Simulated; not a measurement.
## Nudged elastic band run: CH₇AlO

The input (input.yaml):

```yaml
crystal:
  periodic: [false, false, false]
  atoms:
    - { symbol: Al, position_ang: [0.036666, -0.122352, 0.302473] }
    - { symbol: C, position_ang: [0.0084, 0.245256, 2.242629] }
    - { symbol: H, position_ang: [-0.939427, -0.021321, 2.726951] }
    - { symbol: H, position_ang: [0.814496, -0.261572, 2.789579] }
    - { symbol: H, position_ang: [0.153584, 1.316845, 2.429085] }
    - { symbol: H, position_ang: [1.410568, 0.074324, -0.482597] }
    - { symbol: H, position_ang: [-1.324331, 0.077113, -0.527751] }
    - { symbol: O, position_ang: [-0.14589, -2.159014, 0.397647] }
    - { symbol: H, position_ang: [-0.999262, -2.426321, 0.020499] }
    - { symbol: H, position_ang: [-0.125704, -2.470257, 1.316884] }
basis:
  gaussian: { orbitals: "6-31G*" }
hamiltonian:
  xc: cam_b3lyp
neb:
  order_check: false
  images: 7
  f_tol: 0.05
  max_iterations: 60
  final_atoms:
    - { symbol: Al, position_ang: [-0.03120051, -0.52357644, -0.53318281] }
    - { symbol: C, position_ang: [-0.00224606, -0.15700302, 2.71420542] }
    - { symbol: H, position_ang: [-0.96455168, -0.02603352, 3.21193011] }
    - { symbol: H, position_ang: [0.80168801, -0.15652933, 3.45244826] }
    - { symbol: H, position_ang: [0.15748191, 0.67894142, 2.0255122] }
    - { symbol: H, position_ang: [1.42108082, 0.06391604, -0.70465214] }
    - { symbol: H, position_ang: [-1.36295831, 0.32889946, -0.65045849] }
    - { symbol: O, position_ang: [-0.13651989, -2.21176741, -0.28560919] }
    - { symbol: H, position_ang: [-1.000121, -2.63157231, -0.19780585] }
    - { symbol: H, position_ang: [0.0064467, -1.11257388, 2.18301149] }
  initial_path:
    images:
      - { positions_ang: [[0.036666, -0.122352, 0.302473], [0.0084, 0.245256, 2.242629], [-0.939427, -0.021321, 2.726951], [0.814496, -0.261572, 2.789579], [0.153584, 1.316845, 2.429085], [1.410568, 0.074324, -0.482597], [-1.324331, 0.077113, -0.527751], [-0.14589, -2.159014, 0.397647], [-0.999262, -2.426321, 0.020499], [-0.125704, -2.470257, 1.316884]] }
      - { positions_ang: [[0.02739622, -0.09583654, 0.22479469], [0.00761681, 0.18802673, 2.25985258], [-0.95323778, -0.0868716, 2.7173951], [0.80359144, -0.36933338, 2.76472383], [0.17576687, 1.24783129, 2.4885815], [1.39509148, 0.04754474, -0.55979552], [-1.33157518, 0.05240288, -0.59204587], [-0.17770431, -2.10965164, 0.46717426], [-0.91959808, -2.45049113, 0.00079302], [-0.13824747, -2.17092035, 1.4439254]] }
      - { positions_ang: [[0.01812644, -0.06932107, 0.14711637], [0.00683362, 0.13079747, 2.27707616], [-0.96704856, -0.1524222, 2.70783919], [0.79268689, -0.47709477, 2.73986866], [0.19794975, 1.17881758, 2.54807801], [1.37961496, 0.02076548, -0.63699404], [-1.33881935, 0.02769276, -0.65634073], [-0.20951863, -2.06028928, 0.53670153], [-0.83993416, -2.47466127, -0.01891296], [-0.15079094, -1.8715837, 1.5709668]] }
      - { positions_ang: [[0.00885666, -0.04280561, 0.06943806], [0.00605043, 0.0735682, 2.29429975], [-0.98085935, -0.2179728, 2.69828329], [0.78178233, -0.58485615, 2.71501349], [0.22013262, 1.10980387, 2.60757451], [1.36413843, -0.00601379, -0.71419256], [-1.34606353, 0.00298264, -0.7206356], [-0.24133294, -2.01092692, 0.60622879], [-0.76027024, -2.4988314, -0.03861894], [-0.16333441, -1.57224705, 1.69800821]] }
      - { positions_ang: [[-0.00041312, -0.01629014, -0.00824025], [0.00526724, 0.01633894, 2.31152333], [-0.99467013, -0.28352339, 2.68872738], [0.77087777, -0.69261753, 2.69015831], [0.24231549, 1.04079016, 2.66707102], [1.34866191, -0.03279305, -0.79139108], [-1.35330771, -0.02172748, -0.78493046], [-0.27314725, -1.96156456, 0.67575606], [-0.68060632, -2.52300154, -0.05832492], [-0.17587788, -1.2729104, 1.82504961]] }
      - { positions_ang: [[-0.00810997, -0.14311172, -0.13947589], [0.00338891, -0.02699655, 2.41219385], [-0.98714052, -0.21915093, 2.81952806], [0.77858033, -0.55859548, 2.8807308], [0.2211071, 0.95032797, 2.50668131], [1.36676664, -0.00861578, -0.76970634], [-1.35572036, 0.06592926, -0.75131247], [-0.23899041, -2.02411527, 0.43541475], [-0.76048499, -2.55014423, -0.09319515], [-0.13029673, -1.23282627, 1.91454008]] }
      - { positions_ang: [[-0.01580681, -0.26993329, -0.27071153], [0.00151059, -0.07033204, 2.51286438], [-0.97961091, -0.15477846, 2.95032874], [0.78628289, -0.42457343, 3.07130329], [0.1998987, 0.85986579, 2.34629161], [1.38487137, 0.0155615, -0.74802161], [-1.35813301, 0.15358599, -0.71769447], [-0.20483357, -2.08666598, 0.19507343], [-0.84036366, -2.57728692, -0.12806539], [-0.08471559, -1.19274214, 2.00403055]] }
      - { positions_ang: [[-0.02350366, -0.39675487, -0.40194717], [-0.00036773, -0.11366753, 2.6135349], [-0.97208129, -0.09040599, 3.08112942], [0.79398545, -0.29055138, 3.26187578], [0.17869031, 0.7694036, 2.1859019], [1.4029761, 0.03973877, -0.72633687], [-1.36054566, 0.24124272, -0.68407648], [-0.17067673, -2.14921669, -0.04526788], [-0.92024233, -2.60442962, -0.16293562], [-0.03913444, -1.15265801, 2.09352102]] }
      - { positions_ang: [[-0.03120051, -0.52357644, -0.53318281], [-0.00224606, -0.15700302, 2.71420542], [-0.96455168, -0.02603352, 3.21193011], [0.80168801, -0.15652933, 3.45244826], [0.15748191, 0.67894142, 2.0255122], [1.42108082, 0.06391604, -0.70465214], [-1.36295831, 0.32889946, -0.65045849], [-0.13651989, -2.21176741, -0.28560919], [-1.000121, -2.63157231, -0.19780585], [0.0064467, -1.11257388, 2.18301149]] }
```

Launched with:

```bash
$ dft run input.yaml --threads 1 --pin off --max-ram 2048MiB --backend cpu --events-out ev --progress --plain --runs-dir out
```

Output, in part (warnings, iteration lines, the closing report on the highest movable image, with atoms numbered from 0):

```
NEB end point (image 0): max|allowed force component| = 9.711e-3 eV/Å (the criterion of neb.relax_end_points is 1.000e-2)
NEB end point (image 8): max|allowed force component| = 2.587e-2 eV/Å (the criterion of neb.relax_end_points is 1.000e-2)
NEB iter   1: max|band force component| = 8.516e0 eV/Å  barrier→ = 2.9363 eV  barrier← = 3.7549 eV  Δτ_max = 0.2000 Å  (213 SCF iters)
NEB iter   2: max|band force component| = 2.521e0 eV/Å  barrier→ = 1.5473 eV  barrier← = 2.3659 eV  Δτ_max = 0.2000 Å  (195 SCF iters)
NEB iter   3: max|band force component| = 2.368e0 eV/Å  barrier→ = 0.9718 eV  barrier← = 1.7903 eV  Δτ_max = 0.1999 Å  (189 SCF iters)
NEB iter   4: max|band force component| = 1.078e0 eV/Å  barrier→ = 0.7000 eV  barrier← = 1.5185 eV  Δτ_max = 0.1061 Å  (179 SCF iters)
NEB iter   5: max|band force component| = 8.010e-1 eV/Å  barrier→ = 0.5876 eV  barrier← = 1.4061 eV  CI = image 3  Δτ_max = 0.2000 Å  (174 SCF iters)
NEB iter   6: max|band force component| = 1.093e0 eV/Å  barrier→ = 0.8157 eV  barrier← = 1.6343 eV  CI = image 3  Δτ_max = 0.0841 Å  (181 SCF iters)
NEB iter   7: max|band force component| = 8.337e-1 eV/Å  barrier→ = 0.7797 eV  barrier← = 1.5983 eV  CI = image 3  Δτ_max = 0.0814 Å  (175 SCF iters)
NEB iter   8: max|band force component| = 1.389e-1 eV/Å  barrier→ = 0.7735 eV  barrier← = 1.5920 eV  CI = image 3  Δτ_max = 0.0177 Å  (167 SCF iters)
NEB iter   9: max|band force component| = 6.998e-2 eV/Å  barrier→ = 0.7700 eV  barrier← = 1.5886 eV  CI = image 3  Δτ_max = 0.0183 Å  (161 SCF iters)
NEB iter  10: max|band force component| = 5.562e-2 eV/Å  barrier→ = 0.7686 eV  barrier← = 1.5871 eV  CI = image 3  Δτ_max = 0.0211 Å  (162 SCF iters)
NEB iter  11: max|band force component| = 3.780e-2 eV/Å  barrier→ = 0.7680 eV  barrier← = 1.5866 eV  CI = image 3  Δτ_max = 0.0000 Å  (331 SCF iters)
Total energy: -9792.57949310 eV, -359.8706587227 hartree
Atom 0 at     0.028672    -0.251807     0.081579 Å, force    -0.000746     0.020318    -0.020667 eV/Å
Atom 1 at    -0.035464    -0.158925     2.215666 Å, force    -0.007019    -0.017149    -0.002075 eV/Å
Atom 2 at    -0.971574    -0.226367     2.778724 Å, force     0.001601     0.002890     0.002472 eV/Å
Atom 3 at     0.795412    -0.449283     2.865649 Å, force     0.006018     0.005522    -0.001155 eV/Å
Atom 4 at     0.112439     0.921293     2.045386 Å, force    -0.002869     0.011608     0.004586 eV/Å
Atom 5 at     1.445467     0.192719    -0.459096 Å, force    -0.000270     0.000756     0.008204 eV/Å
Atom 6 at    -1.342904     0.281027    -0.514850 Å, force     0.003236     0.003174     0.004280 eV/Å
Atom 7 at    -0.082739    -2.095404     0.460186 Å, force    -0.002803    -0.025445     0.024027 eV/Å
Atom 8 at    -0.931722    -2.529891     0.284893 Å, force    -0.004465     0.000096    -0.004290 eV/Å
Atom 9 at    -0.128487    -1.430662     1.457261 Å, force     0.007316    -0.001769    -0.015383 eV/Å
Dipole moment:    -0.302231    -0.224531     0.219136 e Å
```

The forces met the threshold. A vibrational analysis at the climbing image gives one clearly imaginary mode, 1352i cm⁻¹: a first-order saddle point. The orbitals stay closed-shell, which can raise the energy where a bond breaks towards radicals; this wasn't checked here.

Final band (atoms are numbered from 1 in the order of the input):

```
image  path coordinate (Å)  energy (eV)  Al1–C2 (Å)  O8–H10 (Å)  C2–H10 (Å)
    0                 0.00         0.00        1.97        0.97        2.87
    1                 0.49         0.05        1.98        0.97        2.40
    2                 0.98         0.32        2.02        1.00        1.94
    3                 1.48         0.77        2.14        1.20        1.48
    4                 1.87         0.06        2.30        1.59        1.18
    5                 2.26        -0.56        2.57        1.94        1.10
    6                 2.65        -0.75        2.81        2.24        1.09
    7                 3.04        -0.81        3.02        2.50        1.09
    8                 3.43        -0.82        3.27        2.71        1.09
```

Run time: 3.8 min on 1 thread of Arm Neoverse V1, with other jobs on the host, peak memory 0.13 GiB.
